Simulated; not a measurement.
Geometry (Å), basis def2-TZVPD:
```xyz
3

O      1.13996    -0.25450     0.02055
O      0.00546     0.47937     0.02575
O     -1.14542    -0.22487    -0.04629
```

Output of a run of the program:

```
Functional definition: B97M-V
integrals: 0.03 GiB planned
552 factors; their error is unknown
mean field: 0.44 GiB planned
mean field evaluation 1: about -6131.9079 eV, gradient 3.9e1 eV
mean field evaluation 2: about -6111.4925 eV, gradient 9.0e1 eV
mean field evaluation 4: about -6136.9696 eV, gradient 6.2e0 eV
mean field evaluation 8: about -6137.1069 eV, gradient 2.8e-2 eV
mean field evaluation 16: about -6137.0997 eV, gradient 7.5e-5 eV
mean field -6137.09974929 eV, -225.5342559107 hartree, gradient 7.6e-5 eV, S^2 0.754809; 0 other end points of the search recorded, 0 dependent functions left out
the calculation of the forces begins
reference -6137.09980561 eV, -225.5342579804 hartree; 13, 12 occupied and 107, 108 virtual orbitals, 552 factors
Total energy: -6137.09980561 eV, -225.5342579804 hartree
Atom 0 at     1.139956    -0.254499     0.020546 Å, force    -0.248641     0.062691    -0.004098 eV/Å
Atom 1 at     0.005462     0.479369     0.025749 Å, force    -0.001355    -0.118918    -0.006388 eV/Å
Atom 2 at    -1.145418    -0.224870    -0.046295 Å, force     0.249996     0.056227     0.010486 eV/Å
Dipole moment:     0.002592     0.227528     0.012221 e Å
```

### Question
Write an input that produces this run.

### Answer
One answer among several that fit: 
Input:
```yaml
crystal:
  periodic: [false, false, false]
  atoms:
    - {symbol: O, position_ang: [1.13995611, -0.25449883, 0.02054648]}
    - {symbol: O, position_ang: [0.00546174, 0.47936869, 0.02574851]}
    - {symbol: O, position_ang: [-1.14541786, -0.22486987, -0.04629499]}
basis:
  gaussian:
    orbitals: def2-TZVPD
hamiltonian:
  xc: {name: B97M-V}
total_charge: -1
magnetization: {spin_polarized: true, initial_magnetization: 1}
output: {forces: true}
```
